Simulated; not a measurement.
The input, for the program:

```yaml
crystal:
  periodic: [false, false, false]
  atoms:
    - {symbol: Ge, position_ang: [0.000000, -0.574220, 2.669758]}
    - {symbol: Na, position_ang: [0.000000, -0.457827, -5.245386]}
    - {symbol: H, position_ang: [0.000000, 1.032047, 2.575628]}
basis:
  gaussian: {orbitals: 6-31G}
magnetization: {spin_polarized: false}
hamiltonian: {xc: {name: PBE0}}
correlation: {method: ccsdt_q_b, electrons: outside_noble_gas, diis_vectors: 4}
scf: {lower_state_search: off}
```

```sh
$ dft run in.yaml --threads 1 --pin off --events-out ev --progress --plain --max-ram 2393MiB
```

The program prints:

```
these checks for a lower state are left out or cut short: stability, starts, cluster_reference, orbital_swaps, neighbouring_geometries, increment
691 factors; integrals over basis functions are off by at most 2.2e-7 eV
mean field evaluation 1: about -60923.8919 eV, gradient 1.2e1 eV
mean field evaluation 2: about -60923.9078 eV, gradient 1.2e1 eV
mean field evaluation 4: about -60921.5129 eV, gradient 1.3e1 eV
mean field evaluation 8: about -60926.2109 eV, gradient 9.6e0 eV
mean field evaluation 16: about -60927.3360 eV, gradient 1.4e-5 eV
mean field -60927.33602411 eV, -2239.0383008545 hartree, gradient 2.4e-6 eV, S^2 0.000000; 0 other end points of the search recorded, 0 dependent functions left out
19 core orbitals not correlated: weight in the atoms' cores, before any rotation towards them, 0.999 or more for the frozen orbitals, at most 0.000 for the correlated occupied ones
reference -60879.79819881 eV, -2237.2913179970 hartree; 3, 3 occupied and 22, 22 virtual orbitals, 691 factors
second order -3.07616704 eV of doubles, -0.15890849 eV of singles
cycle   1  -2.24053248 eV  change   -7.1e-1 eV  update   1.5e-1
cycle   2  -2.66424484 eV  change   -4.2e-1 eV  update   1.3e-1
cycle   3  -2.95699009 eV  change   -2.9e-1 eV  update   1.1e-1
cycle   4  -3.17620521 eV  change   -2.2e-1 eV  update   9.5e-2
cycle   5  -3.34633011 eV  change   -1.7e-1 eV  update   8.0e-2
...
cycle  21  -3.94831479 eV  change   -9.5e-7 eV  update   2.8e-6
cycle  22  -3.94831552 eV  change   -7.3e-7 eV  update   1.9e-6
cycle  23  -3.94831420 eV  change    1.3e-6 eV  update   1.1e-6
cycle  24  -3.94831433 eV  change   -1.3e-7 eV  update   6.9e-7
cycle  25  -3.94831417 eV  change    1.6e-7 eV  update   5.2e-7
cycle  26  -3.94831475 eV  change   -5.8e-7 eV  update   3.9e-7
cycle  27  -3.94831482 eV  change   -7.0e-8 eV  update   2.7e-7
cycle  28  -3.94831496 eV  change   -1.3e-7 eV  update   1.8e-7
cycle  29  -3.94831476 eV  change    2.0e-7 eV  update   1.1e-7
cycle  30  -3.94831453 eV  change    2.3e-7 eV  update   8.0e-8
perturbative correction -0.00098444 eV, -0.0000361774 hartree
WARN: these amplitudes may be one of several solutions (largest doubles amplitude 0.97, level shift 5.74 eV)
Total energy: -60883.74749778 eV, -2237.4364520571 hartree
Checks for a lower state left out: stability, starts, cluster_reference, orbital_swaps, neighbouring_geometries, increment
```

The T1 diagnostic is 0.061.

Ran on 1 thread of INTEL XEON PLATINUM 8581C, shared host: 1.9 s wall, 0.23 GiB peak host memory.

Hardware used: one thread of Intel Xeon Platinum 8581C. The machine was shared with other jobs. The program was a development build.
